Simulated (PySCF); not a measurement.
PySCF job for formic acid cation (CH₂O₂), SMILES O=CO (connectivity only; charge and spin as stated), charge +1, multiplicity 2, PBE0/def2-TZVPD. Geometry optimised at r2SCAN-D4/def2-TZVP. The spin state was assumed, not searched. One conformer was computed; it need not be the lowest.

```python
import numpy as np
from pyscf import gto, scf, dft, lo
from pyscf.data import radii
from pyscf.prop.polarizability import uks as pol

mol = gto.M(
    atom='''
    O    -0.08418383    1.09011307    0.00000000
    C     0.39998312   -0.08674763    0.00000000
    O    -0.26979815   -1.14153323    0.00000000
    H    -1.06685397    1.13739959    0.00000000
    H     1.49881109   -0.20555256    0.00000000
    ''',
    basis='def2-TZVPD',
    charge=1,
    spin=1,
    max_memory=1600,
    verbose=4,
)
mf = dft.UKS(mol, xc='pbe0').density_fit(auxbasis='def2-universal-jkfit')
mf.grids.level = 3
mf.conv_tol = 1e-10
mf.max_cycle = 100
mf.kernel()
fine, coarse = mf.grids, dft.Grids(mol).set(level=1).build(with_non0tab=True)
for _ in range(3):  # follow internal instabilities
    mf.grids = coarse
    mo, _, stable, _ = mf.stability(return_status=True, nroots=4)
    mf.grids = fine
    if stable:
        break
    mf.kernel(mf.make_rdm1(mo, mf.mo_occ))
mf.analyze()

# [left out here: the lines that compute and print the populations, bond orders and multipoles]
```

It prints:

```
PySCF version 2.14.0

[INPUT] verbose = 4
[INPUT] num. atoms = 5
[INPUT] num. electrons = 23
[INPUT] charge = 1
[INPUT] spin (= nelec alpha-beta = 2S) = 1
[INPUT] symmetry False subgroup None
[INPUT] Mole.unit = angstrom
[INPUT] Symbol           X                Y                Z      unit          X                Y                Z       unit  Magmom
[INPUT]  1 O     -0.084183830000   1.090113070000   0.000000000000 AA   -0.159084382817   2.060015147109   0.000000000000 Bohr   0.0
[INPUT]  2 C      0.399983120000  -0.086747630000   0.000000000000 AA    0.755858551249  -0.163929262655   0.000000000000 Bohr   0.0
[INPUT]  3 O     -0.269798150000  -1.141533230000   0.000000000000 AA   -0.509844612414  -2.157185166790   0.000000000000 Bohr   0.0
[INPUT]  4 H     -1.066853970000   1.137399590000   0.000000000000 AA   -2.016061818205   2.149373719293   0.000000000000 Bohr   0.0
[INPUT]  5 H      1.498811090000  -0.205552560000   0.000000000000 AA    2.832342472561  -0.388438042603   0.000000000000 Bohr   0.0

nuclear repulsion = 70.3718894417407
number of shells = 51
number of NR pGTOs = 184
number of NR cGTOs = 135
basis = def2-TZVPD
ecp = {}


[settings echo left out]
init E= -190.015246750523
  alpha nocc = 12  HOMO = -0.377805753796967  LUMO = -0.0704869124601863
  beta  nocc = 11  HOMO = -0.424281137048666  LUMO = -0.37780575379697

WARN: HOMO -0.377805753796967 >= LUMO -0.37780575379697

cycle= 1 E= -189.128264255187  delta_E= 0.887  |g|= 0.47  |ddm|= 1.18
  alpha nocc = 12  HOMO = -0.653558749487891  LUMO = -0.380089347087861
  beta  nocc = 11  HOMO = -0.643761390632314  LUMO = -0.51289321350939
  HOMO = -0.643761390632  LUMO = -0.512893213509  gap/eV = 3.56110
cycle= 2 E= -189.028616877748  delta_E= 0.0996  |g|= 0.753  |ddm|= 0.586
  alpha nocc = 12  HOMO = -0.70534328717801  LUMO = -0.33814565273223
  beta  nocc = 11  HOMO = -0.693862841431198  LUMO = -0.529115597971327
  HOMO = -0.693862841431  LUMO = -0.529115597971  gap/eV = 4.48300
cycle= 3 E= -189.232382728716  delta_E= -0.204  |g|= 0.048  |ddm|= 0.336
  alpha nocc = 12  HOMO = -0.687522781739712  LUMO = -0.31945260405999
  beta  nocc = 11  HOMO = -0.675362865329575  LUMO = -0.502290620591179
  HOMO = -0.67536286533  LUMO = -0.502290620591  gap/eV = 4.70954
cycle= 4 E= -189.233531005695  delta_E= -0.00115  |g|= 0.0328  |ddm|= 0.0491
  alpha nocc = 12  HOMO = -0.692841053953163  LUMO = -0.322787568765801
  beta  nocc = 11  HOMO = -0.678993681985286  LUMO = -0.495956735440291
  HOMO = -0.678993681985  LUMO = -0.49595673544  gap/eV = 4.98069
cycle= 5 E= -189.233855965478  delta_E= -0.000325  |g|= 0.0233  |ddm|= 0.0255
  alpha nocc = 12  HOMO = -0.693668467020832  LUMO = -0.323017516252186
  beta  nocc = 11  HOMO = -0.679633111868242  LUMO = -0.497473430433985
  HOMO = -0.679633111868  LUMO = -0.497473430434  gap/eV = 4.95682
cycle= 6 E= -189.234091235626  delta_E= -0.000235  |g|= 0.00652  |ddm|= 0.016
  alpha nocc = 12  HOMO = -0.693266151736452  LUMO = -0.322296599461055
  beta  nocc = 11  HOMO = -0.67860747098954  LUMO = -0.495258034357533
  HOMO = -0.67860747099  LUMO = -0.495258034358  gap/eV = 4.98919
cycle= 7 E= -189.234123992972  delta_E= -3.28e-05  |g|= 0.00205  |ddm|= 0.00605
  alpha nocc = 12  HOMO = -0.693877007785439  LUMO = -0.322777502567419
  beta  nocc = 11  HOMO = -0.678943414282095  LUMO = -0.495696622188365
  HOMO = -0.678943414282  LUMO = -0.495696622188  gap/eV = 4.98640
cycle= 8 E= -189.234130248261  delta_E= -6.26e-06  |g|= 0.000757  |ddm|= 0.00339
  alpha nocc = 12  HOMO = -0.693911496525711  LUMO = -0.322670524043147
  beta  nocc = 11  HOMO = -0.678847501841755  LUMO = -0.495620518169872
  HOMO = -0.678847501842  LUMO = -0.49562051817  gap/eV = 4.98586
cycle= 9 E= -189.234131418015  delta_E= -1.17e-06  |g|= 0.000258  |ddm|= 0.00182
  alpha nocc = 12  HOMO = -0.693903074273706  LUMO = -0.322665304283966
  beta  nocc = 11  HOMO = -0.678826235348975  LUMO = -0.495617487119301
  HOMO = -0.678826235349  LUMO = -0.495617487119  gap/eV = 4.98536
cycle= 10 E= -189.234131500618  delta_E= -8.26e-08  |g|= 5.41e-05  |ddm|= 0.000444
  alpha nocc = 12  HOMO = -0.693904204336711  LUMO = -0.322662849537778
  beta  nocc = 11  HOMO = -0.678833447671614  LUMO = -0.495615720269978
  HOMO = -0.678833447672  LUMO = -0.49561572027  gap/eV = 4.98561
cycle= 11 E= -189.234131505921  delta_E= -5.3e-09  |g|= 2.09e-05  |ddm|= 0.00012
  alpha nocc = 12  HOMO = -0.693902289711382  LUMO = -0.322663460061776
  beta  nocc = 11  HOMO = -0.678834500462052  LUMO = -0.49561823159333
  HOMO = -0.678834500462  LUMO = -0.495618231593  gap/eV = 4.98557
cycle= 12 E= -189.234131506376  delta_E= -4.55e-10  |g|= 9.76e-06  |ddm|= 3.38e-05
  alpha nocc = 12  HOMO = -0.693902691811086  LUMO = -0.322662405253254
  beta  nocc = 11  HOMO = -0.678836142466267  LUMO = -0.495618043687614
  HOMO = -0.678836142466  LUMO = -0.495618043688  gap/eV = 4.98562
cycle= 13 E= -189.23413150645  delta_E= -7.38e-11  |g|= 6.23e-06  |ddm|= 1.25e-05
[...]
spin_pop of  3 H 2s       -0.00001
spin_pop of  3 H 3s        0.00001
spin_pop of  3 H 2px      -0.00001
spin_pop of  3 H 2py       0.00001
spin_pop of  3 H 2pz      -0.00003
spin_pop of  3 H 3px      -0.00000
spin_pop of  3 H 3py       0.00011
spin_pop of  3 H 3pz      -0.00001
spin_pop of  4 H 1s        0.06518
spin_pop of  4 H 2s        0.00044
spin_pop of  4 H 3s        0.00006
spin_pop of  4 H 2px       0.00019
spin_pop of  4 H 2py       0.00005
spin_pop of  4 H 2pz      -0.00001
spin_pop of  4 H 3px      -0.00003
spin_pop of  4 H 3py       0.00006
spin_pop of  4 H 3pz       0.00001
 ** Mulliken Spin Density (per atom)  **
spin density of  0 O =      0.04768
spin density of  1 C =     -0.05945
spin density of  2 O =      0.94525
spin density of  3 H =      0.00058
spin density of  4 H =      0.06595
 ** Mulliken pop alpha/beta on meta-lowdin orthogonal AOs **
 ** Mulliken pop       alpha | beta **
pop of  0 O 1s        0.99998 | 0.99998
pop of  0 O 2s        0.78899 | 0.78910
pop of  0 O 3s        0.00149 | 0.00154
pop of  0 O 4s        0.00056 | 0.00059
pop of  0 O 5s        0.00055 | 0.00053
pop of  0 O 6s        0.00031 | 0.00024
pop of  0 O 2px       0.74013 | 0.73928
pop of  0 O 2py       0.77128 | 0.71500
pop of  0 O 2pz       0.82694 | 0.83682
pop of  0 O 3px       0.00392 | 0.00393
pop of  0 O 3py       0.00225 | 0.00209
pop of  0 O 3pz       0.00142 | 0.00153
pop of  0 O 4px       0.00064 | 0.00061
pop of  0 O 4py       0.00032 | 0.00033
pop of  0 O 4pz       0.00040 | 0.00040
pop of  0 O 5px       0.00027 | 0.00025
pop of  0 O 5py       0.00034 | 0.00023
pop of  0 O 5pz       0.00003 | 0.00003
pop of  0 O 3dxy      0.00187 | 0.00184
pop of  0 O 3dyz      0.00188 | 0.00180
pop of  0 O 3dz^2     0.00216 | 0.00213
pop of  0 O 3dxz      0.00016 | 0.00017
pop of  0 O 3dx2-y2    0.00320 | 0.00305
pop of  0 O 4dxy      0.00046 | 0.00045
pop of  0 O 4dyz      0.00010 | 0.00009
pop of  0 O 4dz^2     0.00039 | 0.00041
pop of  0 O 4dxz      0.00014 | 0.00015
pop of  0 O 4dx2-y2    0.00047 | 0.00047
pop of  0 O 5dxy      0.00021 | 0.00018
pop of  0 O 5dyz      0.00013 | 0.00012
pop of  0 O 5dz^2     0.00012 | 0.00013
pop of  0 O 5dxz      0.00011 | 0.00011
pop of  0 O 5dx2-y2    0.00035 | 0.00035
pop of  0 O 4f-3      0.00007 | 0.00007
pop of  0 O 4f-2      0.00005 | 0.00005
pop of  0 O 4f-1      0.00012 | 0.00010
pop of  0 O 4f+0      0.00010 | 0.00010
pop of  0 O 4f+1      0.00016 | 0.00016
pop of  0 O 4f+2      0.00001 | 0.00000
pop of  0 O 4f+3      0.00031 | 0.00028
pop of  1 C 1s        0.99996 | 0.99995
pop of  1 C 2s        0.45621 | 0.46205
pop of  1 C 3s        0.00456 | 0.00455
pop of  1 C 4s        0.00114 | 0.00103
pop of  1 C 5s        0.00040 | 0.00037
pop of  1 C 6s        0.00006 | 0.00006
pop of  1 C 2px       0.51969 | 0.53549
pop of  1 C 2py       0.37829 | 0.39334
pop of  1 C 2pz       0.32197 | 0.34830
pop of  1 C 3px       0.00487 | 0.00443
pop of  1 C 3py       0.00626 | 0.00639
pop of  1 C 3pz       0.00320 | 0.00307
pop of  1 C 4px       0.00105 | 0.00095
pop of  1 C 4py       0.00158 | 0.00123
pop of  1 C 4pz       0.00032 | 0.00032
pop of  1 C 3dxy      0.00187 | 0.00173
pop of  1 C 3dyz      0.00270 | 0.00309
pop of  1 C 3dz^2     0.00126 | 0.00117
pop of  1 C 3dxz      0.00070 | 0.00080
pop of  1 C 3dx2-y2    0.00203 | 0.00105
pop of  1 C 4dxy      0.00052 | 0.00039
pop of  1 C 4dyz      0.00033 | 0.00025
pop of  1 C 4dz^2     0.00006 | 0.00006
pop of  1 C 4dxz      0.00011 | 0.00010
pop of  1 C 4dx2-y2    0.00096 | 0.00027
pop of  1 C 5dxy      0.00078 | 0.00064
pop of  1 C 5dyz      0.00034 | 0.00027
pop of  1 C 5dz^2     0.00036 | 0.00031
pop of  1 C 5dxz      0.00019 | 0.00017
pop of  1 C 5dx2-y2    0.00048 | 0.00015
pop of  1 C 4f-3      0.00028 | 0.00014
pop of  1 C 4f-2      0.00006 | 0.00005
pop of  1 C 4f-1      0.00039 | 0.00035
pop of  1 C 4f+0      0.00036 | 0.00035
pop of  1 C 4f+1      0.00052 | 0.00051
pop of  1 C 4f+2      0.00004 | 0.00004
pop of  1 C 4f+3      0.00078 | 0.00074
pop of  2 O 1s        0.99997 | 0.99998
pop of  2 O 2s        0.87695 | 0.86276
pop of  2 O 3s        0.00243 | 0.00266
pop of  2 O 4s        0.00015 | 0.00015
pop of  2 O 5s        0.00054 | 0.00052
pop of  2 O 6s        0.00038 | 0.00039
pop of  2 O 2px       0.89895 | 0.24466
pop of  2 O 2py       0.80234 | 0.56685
pop of  2 O 2pz       0.83082 | 0.79486
pop of  2 O 3px       0.00390 | 0.00225
pop of  2 O 3py       0.00246 | 0.00165
pop of  2 O 3pz       0.00264 | 0.00212
pop of  2 O 4px       0.00026 | 0.00026
pop of  2 O 4py       0.00028 | 0.00020
pop of  2 O 4pz       0.00019 | 0.00025
pop of  2 O 5px       0.00025 | 0.00026
pop of  2 O 5py       0.00038 | 0.00038
pop of  2 O 5pz       0.00001 | 0.00002
pop of  2 O 3dxy      0.00405 | 0.00340
pop of  2 O 3dyz      0.00171 | 0.00167
pop of  2 O 3dz^2     0.00159 | 0.00145
pop of  2 O 3dxz      0.00066 | 0.00065
pop of  2 O 3dx2-y2    0.00262 | 0.00122
pop of  2 O 4dxy      0.00064 | 0.00046
pop of  2 O 4dyz      0.00007 | 0.00005
pop of  2 O 4dz^2     0.00031 | 0.00034
pop of  2 O 4dxz      0.00009 | 0.00009
pop of  2 O 4dx2-y2    0.00053 | 0.00028
pop of  2 O 5dxy      0.00008 | 0.00006
pop of  2 O 5dyz      0.00007 | 0.00010
pop of  2 O 5dz^2     0.00007 | 0.00007
pop of  2 O 5dxz      0.00007 | 0.00007
pop of  2 O 5dx2-y2    0.00016 | 0.00015
pop of  2 O 4f-3      0.00002 | 0.00002
pop of  2 O 4f-2      0.00002 | 0.00009
pop of  2 O 4f-1      0.00012 | 0.00009
pop of  2 O 4f+0      0.00010 | 0.00003
pop of  2 O 4f+1      0.00007 | 0.00003
pop of  2 O 4f+2      0.00001 | 0.00002
pop of  2 O 4f+3      0.00012 | 0.00028
pop of  3 H 1s        0.27613 | 0.27561
pop of  3 H 2s        0.00429 | 0.00430
pop of  3 H 3s        0.00349 | 0.00348
pop of  3 H 2px       0.00089 | 0.00090
pop of  3 H 2py       0.00103 | 0.00103
pop of  3 H 2pz       0.00023 | 0.00026
pop of  3 H 3px       0.00028 | 0.00028
pop of  3 H 3py       0.00106 | 0.00094
pop of  3 H 3pz       0.00064 | 0.00065
pop of  4 H 1s        0.39641 | 0.33123
pop of  4 H 2s        0.00555 | 0.00511
pop of  4 H 3s        0.00250 | 0.00243
pop of  4 H 2px       0.00112 | 0.00093
pop of  4 H 2py       0.00085 | 0.00080
pop of  4 H 2pz       0.00023 | 0.00024
pop of  4 H 3px       0.00049 | 0.00052
pop of  4 H 3py       0.00102 | 0.00096
pop of  4 H 3pz       0.00065 | 0.00064
In total            12.00000 | 11.00000
 [note: PySCF takes these on meta-Lowdin orbitals]
 ** Mulliken atomic charges   ( Nelec_alpha | Nelec_beta ) **
charge of  0O =     -0.25709  (     4.15238      4.10471 )
charge of  1C =      0.51114  (     2.71470      2.77416 )
charge of  2O =      0.07309  (     4.43608      3.49083 )
charge of  3H =      0.42453  (     0.28802      0.28744 )
charge of  4H =      0.24832  (     0.40881      0.34287 )

WARN: System has nonzero charge 1; the dipole moment is origin-dependent.
Location of origin: [0. 0. 0.]

Dipole moment(X, Y, Z, Debye):  0.20595,  0.40621, -0.00000
Mulliken charges [-0.1861  0.3903  0.0726  0.3975  0.3256] spin [ 0.0568 -0.0697  0.9478  0.0056  0.0594]
lowdin charges [ 0.2829 -0.1392  0.4253  0.2075  0.2235] spin [0.0455 0.0859 0.8271 0.0024 0.0391]
meta_lowdin charges [-0.2571  0.5111  0.0731  0.4245  0.2483] spin [ 4.770e-02 -5.950e-02  9.453e-01  6.000e-04  6.590e-02]
bond order O1-C2: Mayer 1.439, Wiberg (Lowdin) 2.241
bond order O1-O3: Mayer 0.105, Wiberg (Lowdin) 0.502
bond order C2-O3: Mayer 1.465, Wiberg (Lowdin) 2.425
bond order O1-H4: Mayer 0.794, Wiberg (Lowdin) 0.971
bond order C2-H4: Mayer 0.036, Wiberg (Lowdin) 0.191
bond order O1-H5: Mayer 0.017, Wiberg (Lowdin) 0.174
bond order C2-H5: Mayer 0.835, Wiberg (Lowdin) 0.708
bond order O3-H5: Mayer 0.036, Wiberg (Lowdin) 0.213
dipole / D [ 0.206   0.4062 -0.    ] traceless quadrupole (Buckingham) / D A [[ 5.307  -4.8634 -0.    ]
 [-4.8634 -1.0302  0.    ]
 [-0.      0.     -4.2768]]
ESP charges [-0.2985  0.4207  0.0761  0.5192  0.2825]
Isotropic polarizability 17.1726670852
Polarizability anisotropy 9.08271791505
```

The run converged.
